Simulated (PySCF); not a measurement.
Molecule: `InChI=1S/C5H6O/c1-4-2-3-5(4)6/h2H,3H2,1H3`.

Geometry:
```tsv
atom	x (Å)	y (Å)	z (Å)
C1	1.912	0.107	0.236
C2	0.445	-0.036	0.099
C3	-0.486	-0.979	0.375
C4	-1.688	-0.197	-0.121
C5	-0.612	0.879	-0.428
O6	-0.638	1.982	-0.891
H7	2.157	0.980	0.861
H8	2.375	0.284	-0.748
H9	2.371	-0.785	0.684
H10	-0.407	-1.978	0.812
H11	-2.210	-0.599	-1.006
H12	-2.437	0.096	0.633
```

Geometry PBE0-D3(BJ)/def2-SVP throughout; GIAO in PySCF, gas phase, one conformer, non-relativistic; equivalent atoms averaged; functional PBE0.

Problem. How do the shifts δ (against TMS, H2O at the same level) depend on the basis set? (ppm; last column core-seconds on 1 thread of an Arm Neoverse V1, shared host)

Solution. 
| basis set | functions | C3 | C2 | C5 | C4 | C1 | O6 | H10 | H11/H12 | H7/H8/H9 | core-s |
| --- | --- | --- | --- | --- | --- | --- | --- | --- | --- | --- | --- |
| STO-3G | 36 | 133.4 | 129.6 | 128.3 | 47.8 | 18.9 | 516.4 | 6.79 | 2.95 | 1.74 | 2.6 |
| 6-31G | 66 | 153.2 | 150.8 | 183.2 | 48.1 | 13.1 | 574.4 | 7.85 | 3.31 | 1.92 | 4.9 |
| pcSseg-0 | 66 | 170.8 | 164.9 | 202.3 | 52.6 | 15.4 | 685.7 | 7.50 | 3.57 | 2.09 | 4.6 |
| 6-31G* | 96 | 150.4 | 147.2 | 177.5 | 46.0 | 12.0 | 530.0 | 7.63 | 2.86 | 1.65 | 6.9 |
| def2-SVP | 114 | 153.9 | 151.9 | 183.7 | 44.9 | 10.9 | 566.7 | 7.72 | 2.78 | 1.58 | 7.9 |
| cc-pVDZ | 114 | 155.3 | 153.7 | 184.1 | 47.3 | 12.1 | 563.7 | 7.77 | 2.91 | 1.62 | 8.9 |
| aug-cc-pVDZ | 192 | 154.1 | 152.4 | 186.3 | 48.1 | 11.7 | 538.7 | 8.12 | 3.14 | 1.75 | 19 |
| 6-311+G(2d,p) | 198 | 161.1 | 158.5 | 190.4 | 49.0 | 10.6 | 563.0 | 8.05 | 3.11 | 1.67 | 18 |
| def2-TZVP | 222 | 162.8 | 160.1 | 191.7 | 49.3 | 11.4 | 575.8 | 8.02 | 3.05 | 1.66 | 22 |
| cc-pVTZ | 264 | 161.6 | 158.2 | 190.2 | 49.2 | 11.3 | 577.0 | 7.99 | 3.03 | 1.68 | 30 |
| IGLO-III | 270 | 166.5 | 163.7 | 196.1 | 50.4 | 11.3 | 578.4 | 8.02 | 3.10 | 1.69 | 30 |

Problem. Which nucleus moves most, in ppm?

Solution. O6 (ketone oxygen): from 516.4 ppm with STO-3G to 685.7 ppm with pcSseg-0. The smallest spread is 0.51 ppm, at H7/H8/H9. Proton shifts span only some 12 ppm, so a few tenths of a ppm matter as much there as several ppm in carbon.

Problem. Taking the largest basis, IGLO-III (270 functions), as the yardstick, rank the others by their worst heavy-atom deviation.

Solution. def2-TZVP 4.4 ppm (222 functions), cc-pVTZ 5.9 ppm (264 functions), def2-SVP 12.5 ppm (114 functions), 6-31G 13.2 ppm (66 functions), cc-pVDZ 14.7 ppm (114 functions), 6-311+G(2d,p) 15.4 ppm (198 functions), aug-cc-pVDZ 39.8 ppm (192 functions), 6-31G* 48.5 ppm (96 functions), STO-3G 67.7 ppm (36 functions), pcSseg-0 107.2 ppm (66 functions).

A small basis that lands close on one nucleus may do so by chance; judge by the trend and by all nuclei.
